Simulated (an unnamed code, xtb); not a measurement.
Species: hydrogen peroxide, H2O2 (charge 0, singlet). SMILES: OO

Atoms: O1, O2, H3, H4. Bonds: O1-O2, O1-H3, O2-H4.

Optimised bond lengths (Å) and angles (degrees) at several levels: GFN1-xTB with xtb; GFN2-xTB with xtb; HF/def2-TZVP with the unnamed code; r2SCAN/def2-TZVP with the unnamed code; B3LYP-D3(BJ)/def2-TZVP with the unnamed code. Both xTB optimisations end in the planar trans structure; the other three levels give the skewed, non-planar one.

| coordinate | GFN1-xTB | GFN2-xTB | HF/def2-TZVP | r2SCAN/def2-TZVP | B3LYP-D3(BJ)/def2-TZVP |
|---|---|---|---|---|---|
| O1-O2 | 1.423 | 1.421 | [?] | 1.455 | 1.450 |
| O1-H3 | 0.972 | 0.965 | [?] | 0.968 | 0.968 |
| O2-O1-H3 | 101.3 | 102.1 | [?] | 99.9 | 100.5 |

Some entries are withheld; supply them.


- O1-O2, HF/def2-TZVP: 1.386
- O1-H3, HF/def2-TZVP: 0.944
- O2-O1-H3, HF/def2-TZVP: 102.9
